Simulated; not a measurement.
## A basis-limit estimate, worked out

An elementary step of C$_{2}$H$_{6}$O$_{3}$, singlet (CH₂O₂ ([O][CH][OH]) + CH₄O ([CH3][OH]) → CH₂O₂ ([O][CH][OH]) + CH₄O ([CH3][OH]); bonds formed: H1–O7, O5–H6; bonds broken: H1–O2, H6–O7). “Start” is the structure reached by relaxing down from the saddle towards the reactants; PBE0-D4/def2-TZVP structures. The saddle:

H1  (-0.618, -0.652, -0.224)
O2  (0.087, -1.763, -0.328)
C3  (1.168, -1.346, -0.819)
H4  (1.954, -2.087, -1.019)
O5  (1.415, -0.144, -1.096)
H6  (0.292, 0.457, -0.750)
O7  (-0.762, 0.462, -0.344)
C8  (-0.859, 1.134, 0.906)
H9  (-0.768, 2.207, 0.737)
H10  (-1.835, 0.924, 1.344)
H11  (-0.074, 0.808, 1.594)
(Å)

Basis: def2-TZVPP and def2-QZVPP; cores frozen in the correlated methods.

Energies in eV:

| quantity | saddle | start |
| --- | --- | --- |
| Hartree–Fock, triple zeta (X = 3) | -8270.00025 | -8271.05547 |
| Hartree–Fock, quadruple zeta (X = 4) | -8270.37382 | -8271.43650 |
| MP2 correlation, X = 3 | -29.47292 | -28.90450 |
| MP2 correlation, X = 4 | -31.65358 | -31.08883 |
| CCSD(T) correlation, X = 3 | -31.14563 | -30.65379 |

Work out the barrier at the basis limit: extrapolate Hartree–Fock as E(X) = E∞ + A exp(−7.88 √X) and the MP2 correlation as E(X) = E∞ + B X^−2.97 (the exponents that Neese and Valeev fitted for def2-TZVPP and QZVPP), then add CCSD(T) − MP2 in triple zeta.

Each step is linear, so take the differences first (saddle − start): Hartree–Fock 1.05522 (X = 3) and 1.06268 (X = 4); MP2 correlation -0.56842 and -0.56475; CCSD(T) correlation -0.49184.
Two points give E∞ = E(4) + w [E(4) − E(3)], with w = 1/(exp(7.88 (2 − √3)) − 1) = 0.1377 for Hartree–Fock and w = 1/((4/3)^2.97 − 1) = 0.7407 for the correlation.
Hartree–Fock: 1.06268 + 0.1377 × 0.00746 = 1.0637 eV.
MP2 correlation: -0.56475 + 0.7407 × 0.00367 = -0.5620 eV.
CCSD(T) − MP2: -0.49184 − (-0.56842) = 0.0766 eV.
Sum: 1.0637 + (-0.5620) + 0.0766 = 0.5783 eV, or 13.34 kcal/mol. Plain CCSD(T) in triple zeta gives 0.5634 eV, so the larger basis shifts the result by 0.0149 eV.

No T1 diagnostic of these runs exceeds 0.016.

Labels in which every atom is bracketed show which atoms are joined, not bond orders.

For scale, one of the runs: CCSD(T)/def2-TZVPP, 239 basis functions, launched by `dft run in.yaml --threads 4 --pin off --events-out ev --progress --plain --max-ram 9574MiB`. The run took 2.4 min on 4 CPU threads of a Oxide Virtual Turin-like (shared host), with 5 GiB of host memory at its peak.
